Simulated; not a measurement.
The input, for the program:

```yaml
crystal:
  periodic: [false, false, false]
  atoms:
    - {symbol: Ge, position_ang: [0.000000, 0.000000, 0.000000]}
    - {symbol: H, position_ang: [0.000000, 0.000000, 2.601000]}
basis:
  gaussian: {orbitals: 6-31G}
total_charge: 1
correlation: {method: fic_nevpt4_sd, electrons: outside_noble_gas, active_space: {window: {electrons: 2, orbitals: 2}, states: [{multiplicity: 1, weights: [1, 1]}]}}
accuracy: high
```

```sh
$ dft run in.yaml --threads 1 --pin off --events-out ev --progress --plain --max-ram 2393MiB
```

Log:

```
428 factors; integrals over basis functions are off by at most 3.7e-9 eV
mean field evaluation 1: about -56467.7034 eV, gradient 1.1e1 eV
mean field evaluation 2: about -56467.7049 eV, gradient 1.1e1 eV
mean field evaluation 4: about -56468.7047 eV, gradient 8.3e-1 eV
mean field evaluation 8: about -56468.7063 eV, gradient 3.2e-6 eV
mean field -56468.70627616 eV, -2075.1866797852 hartree, gradient 1.0e-8 eV, S^2 0.000000; 0 other end points of the search recorded, 0 dependent functions left out; unrestricted orbitals would lower it
reference -56468.70627616 eV, -2075.1866797852 hartree; 16, 16 occupied and 15, 15 virtual orbitals, 428 factors
state -56468.28555409 eV, -2075.1712185343 hartree
state -56468.05076226 eV, -2075.1625900934 hartree
state -56468.28555409 eV, -2075.1712185343 hartree; corrected -56470.84653134 eV, -2075.2653327120 hartree
state -56468.05076226 eV, -2075.1625900934 hartree; corrected -56470.32512803 eV, -2075.2461714938 hartree
Total energy: -56470.58582968 eV, -2075.2557521029 hartree
```

Natural occupations, averaged over the states: 1.4991 0.5009.

The total printed last is the weighted mean of the 2 states, 0.261 eV above the lowest of them, and is no single state's energy. Before any correction even the lowest state lies above the reference determinant, by 0.42 eV, so the averaged orbitals or the space serve it badly.

Ran on 1 thread of Arm Neoverse V1, shared host: 0.78 s wall, 0.08 GiB peak host memory.
